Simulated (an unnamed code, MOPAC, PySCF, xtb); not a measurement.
Complex: H2O (SMILES O) (first 3 atoms) with C2H2 (SMILES C#C); geometry from B3LYP-D3(BJ)/def2-TZVP.
(charge 0, multiplicity 1):
```xyz
7

O      0.0845    -0.3113    -0.1099
H      0.9437    -0.1383    -0.5090
H     -0.5401     0.2448    -0.5874
C     -0.0501    -0.1227     3.1020
C     -0.0834     0.0229     4.2910
H     -0.0188    -0.2459     2.0399
H     -0.1140     0.1477     5.3456
```

```json
[
 {"level": "PM3", "interaction energy (kJ/mol)": "-3.0", "minus MP2/CBS(aug-cc-pVTZ, aug-cc-pVQZ) + ΔCCSD(T)/aug-cc-pVTZ": "8.8", "cost": "-"},
 {"level": "GFN2-xTB", "interaction energy (kJ/mol)": "-7.3", "minus MP2/CBS(aug-cc-pVTZ, aug-cc-pVQZ) + ΔCCSD(T)/aug-cc-pVTZ": "4.5", "cost": "-"},
 {"level": "HF/3-21G (no counterpoise)", "interaction energy (kJ/mol)": "-33.8", "minus MP2/CBS(aug-cc-pVTZ, aug-cc-pVQZ) + ΔCCSD(T)/aug-cc-pVTZ": "-22.0", "cost": "-"},
 {"level": "SVWN5/def2-TZVPPD", "interaction energy (kJ/mol)": "-18.9", "minus MP2/CBS(aug-cc-pVTZ, aug-cc-pVQZ) + ΔCCSD(T)/aug-cc-pVTZ": "-7.1", "cost": "×0.8"},
 {"level": "PBE-D4/def2-TZVPPD", "interaction energy (kJ/mol)": "-12.5", "minus MP2/CBS(aug-cc-pVTZ, aug-cc-pVQZ) + ΔCCSD(T)/aug-cc-pVTZ": "-0.6", "cost": "×1"},
 {"level": "revPBE-D4/def2-TZVPPD", "interaction energy (kJ/mol)": "-10.0", "minus MP2/CBS(aug-cc-pVTZ, aug-cc-pVQZ) + ΔCCSD(T)/aug-cc-pVTZ": "1.9", "cost": "×1"},
 {"level": "r2SCAN/def2-TZVPPD", "interaction energy (kJ/mol)": "-10.9", "minus MP2/CBS(aug-cc-pVTZ, aug-cc-pVQZ) + ΔCCSD(T)/aug-cc-pVTZ": "0.9", "cost": "×1"},
 {"level": "PBE0-D4/def2-TZVPPD", "interaction energy (kJ/mol)": "-12.7", "minus MP2/CBS(aug-cc-pVTZ, aug-cc-pVQZ) + ΔCCSD(T)/aug-cc-pVTZ": "-0.9", "cost": "×1"},
 {"level": "M06-2X/def2-TZVPPD", "interaction energy (kJ/mol)": "-11.2", "minus MP2/CBS(aug-cc-pVTZ, aug-cc-pVQZ) + ΔCCSD(T)/aug-cc-pVTZ": "0.6", "cost": "-"},
 {"level": "MP2/aug-cc-pVQZ", "interaction energy (kJ/mol)": "-11.4", "minus MP2/CBS(aug-cc-pVTZ, aug-cc-pVQZ) + ΔCCSD(T)/aug-cc-pVTZ": "0.5", "cost": "×4"},
 {"level": "MP2/CBS(aug-cc-pVTZ, aug-cc-pVQZ)", "interaction energy (kJ/mol)": "-11.6", "minus MP2/CBS(aug-cc-pVTZ, aug-cc-pVQZ) + ΔCCSD(T)/aug-cc-pVTZ": "0.2", "cost": "-"},
 {"level": "SCS-MP2/aug-cc-pVTZ", "interaction energy (kJ/mol)": "-9.4", "minus MP2/CBS(aug-cc-pVTZ, aug-cc-pVQZ) + ΔCCSD(T)/aug-cc-pVTZ": "2.4", "cost": "-"},
 {"level": "CCSD/aug-cc-pVDZ", "interaction energy (kJ/mol)": "-9.3", "minus MP2/CBS(aug-cc-pVTZ, aug-cc-pVQZ) + ΔCCSD(T)/aug-cc-pVTZ": "2.6", "cost": "-"},
 {"level": "MP2/CBS(aug-cc-pVTZ, aug-cc-pVQZ) + ΔCCSD(T)/aug-cc-pVTZ", "interaction energy (kJ/mol)": "-11.8", "minus MP2/CBS(aug-cc-pVTZ, aug-cc-pVQZ) + ΔCCSD(T)/aug-cc-pVTZ": "0.0", "cost": "×300*"}
]
```

 The comparison column counts from a level with limits of its own.

The rows run from -33.8 (HF/3-21G (no counterpoise)) to -3.0 kJ/mol (PM3). The 3 functionals in def2-TZVPPD without D3 or D4 span 8.0, from SVWN5 to r2SCAN.

Interaction energies are E(AB) − E(A) − E(B) at the monomers' geometry in the complex; basis-set methods are counterpoise corrected. Rows marked so take none.

Frozen-core correlation. CBS: X⁻³ extrapolation of the correlation energy, Hartree–Fock from the larger set. Rows in 3-21G carry no dispersion term and start afresh at each structure. The state that PM3 reach isn't checked.

Programs: unnamed code (Gaussian basis) for Hartree–Fock, density functionals and correlated methods; MOPAC for PM3 (differences of heats of formation); PySCF for 3-21G rows, M06-2X, the dispersion terms; xtb for the GFN methods. Values without a source in brackets are computed.

Costs are rough ratios of core time to PBE/def2-TZVPPD (about 2.5 s over the structures, on one shared machine); a dash marks a level with no comparable run of its own. A star marks coupled-cluster runs past 200 virtual orbitals, where the program's memory plan changes under this machine's limit, so their costs aren't comparable with smaller runs.

The unnamed code is a program for electronic structure.
